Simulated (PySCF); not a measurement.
A series of substituents X on one scaffold: ethyl-X. Gas-phase values, no solvent. One relaxed conformer stands for each flexible species; it need not be the lowest. Strings in code marks are SMILES.

Calculation: B3LYP-D3(BJ)/def2-TZVP (PySCF). All candidates: neutral, multiplicity 1. B3LYP has the VWN-RPA correlation part, as in Gaussian. Delta-SCF ions had no search for a lower state. Excitations are Tamm–Dancoff values on a coarser integration grid. The basis has no diffuse functions, so Rydberg states are missing or too high.

- vertical ionisation energy (Delta-SCF) = 10.36 eV
- S1 excitation (TDA) = 6.06 eV
- HOMO = -7.58 eV

Q: Name which member has these values.
A) `CC[S@](C)=O` (C–C–S–O torsion 44°)
B) `CCC(C)=O` (C–C–C–O torsion 7°)
C) `CCBr`
D) `CCC=O` (C–C–C–O torsion 124°)

A: C, `CCBr`. The others give `CCC(C)=O` (C–C–C–O torsion 7°): 9.46 eV, 4.51 eV, -6.94 eV; `CCC=O` (C–C–C–O torsion 124°): 9.89 eV, 4.29 eV, -7.17 eV; `CC[S@](C)=O` (C–C–S–O torsion 44°): 8.74 eV, 5.84 eV, -6.37 eV
